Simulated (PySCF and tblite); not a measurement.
Values are calculated unless marked as measured or tabulated.
C5H6O, numbered as in [CH:1]#[C:2][CH2:3][CH2:4][CH:5]=[O:6]. Search: ETKDG and KDG, MMFF94s, GFN2-xTB, 90 starts; geometries at PBE0-D3(BJ)/def2-SVP. Weights use PBE0-D3(BJ)/def2-TZVP energies plus GFN2-xTB zero-point and thermal terms (modes under about 100 cm⁻¹ blended into free rotors). Symmetry numbers and mirror images are counted. Conformers within 4 kcal/mol (GFN2-xTB free energy) were kept, 7 at most. GIAO shieldings: PBE0/pcSseg-1. Shifts are against TMS (¹H), TMS (¹³C) at the same level. Run with PySCF (density fitting) and tblite.

Torsions listed: C2–C3–C4–C5, C3–C4–C5–O6. Of a mirror pair one member is shown.

| conformer | shape | point group | mirror pair | ΔE(DFT) | Δ(G−E) at 340 K | δ H4 (ppm) |
| --- | --- | --- | --- | --- | --- | --- |
| 1 | 179°, -1° | Cs | no | 0.00 | 0.00 | 2.54 |
| 2 | -75°, -10° | C1 | yes | 1.11 | 0.05 | 2.37 |
| 3 | 63°, 138° | C1 | yes | 1.70 | 0.14 | 2.10 |
| 4 | -63°, 144° | C1 | yes | 1.81 | 0.05 | 2.12 |
| 5 | 175°, 132° | C1 | yes | 1.96 | 0.07 | 2.29 |

Energies in kcal/mol; the thermal term leaves out symmetry numbers and mirror images.

**Question.** Work out the weights at 340 K and the ¹H shift of H4 under fast exchange.

**Answer.** RT = 0.676 kcal/mol. Each conformer gets RT ln(σ/g), with σ the rotational symmetry number and g = 2 for a mirror pair: 1: σ = 1, g = 1, G = 0.00 + 0.00 + 0.00 = 0.00, 0.00 above the lowest, exp(−ΔG/RT) = 1.000; 2: σ = 1, g = 2, G = 1.11 + 0.05 − 0.47 = 0.69, 0.69 above the lowest, exp(−ΔG/RT) = 0.362; 3: σ = 1, g = 2, G = 1.70 + 0.14 − 0.47 = 1.38, 1.38 above the lowest, exp(−ΔG/RT) = 0.130; 4: σ = 1, g = 2, G = 1.81 + 0.05 − 0.47 = 1.39, 1.39 above the lowest, exp(−ΔG/RT) = 0.128; 5: σ = 1, g = 2, G = 1.96 + 0.07 − 0.47 = 1.56, 1.56 above the lowest, exp(−ΔG/RT) = 0.100. The sum is 1.720, so the weights are 58.1, 21.1, 7.6, 7.4, 5.8 %. The averaged shift is 2.42 ppm. At 298.15 K it is 2.44 ppm. At 298.15 K the leading conformer alone gives 2.54 ppm and bare DFT energies give 2.47 ppm.

Timing: the calculation behind this (12 atoms in its input) needed 2.3 min of wall time on one thread of Arm Neoverse V1. The host was shared, so the time is rough.
